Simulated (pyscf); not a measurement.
# Hydrogen abstraction: H₂N–SiH₂–NH₂ (SMILES N[SiH2]N) + O (SMILES [O]) [triplet] → H₂N–SiH•–NH₂ (SMILES N[SiH]N) + OH• (SMILES [OH])

Gas phase, triplet surface, charge 0. Bonds broken: Si1–H5. Bonds formed: H5–O10. Structures and frequencies: ωB97X-D3(BJ)/def2-SVP in PySCF.

Transition state (Å):

```xyz
10

Si     0.2100    -0.6391    -1.0401
N     -1.2728    -1.4491    -0.7408
N      0.1370     0.9203    -0.3181
H      0.6679    -0.4103    -2.4458
H      1.2659    -1.7281    -0.4871
H     -1.2920    -2.4619    -0.7895
H     -2.1723    -1.0222    -0.9311
H      0.7492     1.6704    -0.6190
H     -0.1754     1.0419     0.6395
O      1.2802    -3.1064    -0.6698
```

One imaginary mode, 812i cm⁻¹; descent along it reached the two sides named, in the forms told below.

```tsv
bond	change	reactant side (Å)	saddle	product side
Si1–H5	breaks	1.517	1.615	2.536
H5–O10	forms	1.961	1.390	0.990
```

Electronic energies relative to the separated reactants (kJ/mol):

```
level                   barrier  reaction energy  reverse barrier
----------------------  -------  ---------------  ---------------
ωB97X-D3(BJ)/def2-TZVP     -6.4            -32.2             25.8
PBE/def2-TZVP             -57.7            -72.8             15.2
r²SCAN/def2-TZVP          -39.2            -58.7             19.5
B3LYP-D3(BJ)/def2-TZVP    -23.1            -44.8             21.7
PBE0-D3(BJ)/def2-TZVP     -20.6            -47.1             26.5
M06-2X/def2-TZVP           -1.9            -40.6             38.7
ωB97M-D3(BJ)/def2-TZVP     -0.4            -29.1             28.6
HF/def2-TZVP              104.8            +51.1             53.8
```

With ωB97M-D3(BJ)/def2-TZVP energies and thermal terms (ideal gas, 1 atm, RRHO with modes under 100 cm⁻¹ raised to 100, one conformer, R ln 2 for chiral ones without a mode under 150 cm⁻¹), in kJ/mol:

```tsv
T (K)	ΔH‡	ΔG‡	ΔH	ΔG
298	-9.0	21.1	-30.3	-41.7
600	-8.9	51.5	-30.1	-53.5
900	-9.0	81.7	-31.8	-64.8
1200	-9.3	112.0	-34.3	-75.5
```

On the product side the descent ends in a complex, 21.7 kJ/mol under the separated species and 47.4 kJ/mol under the saddle at ωB97X-D3(BJ)/def2-TZVP. On the reactant side it ends in a complex too, which lies under the separated reactants. At every level but HF this geometry lies under the separated reactants, at ωB97M-D3(BJ) only just. For ωB97X-D3(BJ), which found the saddle, that is a submerged barrier: the saddle still lies above the reactant complex. For the other functionals it is a single point on another level's saddle, and their own saddles, if they have any, may lie elsewhere. This saddle turned up in a search for another step; its sides and bond changes are read from the two ends of the descent. H₂N–SiH•–NH₂ + OH• also meet on a surface of lower spin, which isn't treated here. This is the saddle that the search found; another between the same sides may lie lower. The angle at the transferred H is 129°: a side-on saddle, likely not the lowest. Left out: orbital degeneracy and the spin-orbit lowering of OH, O.
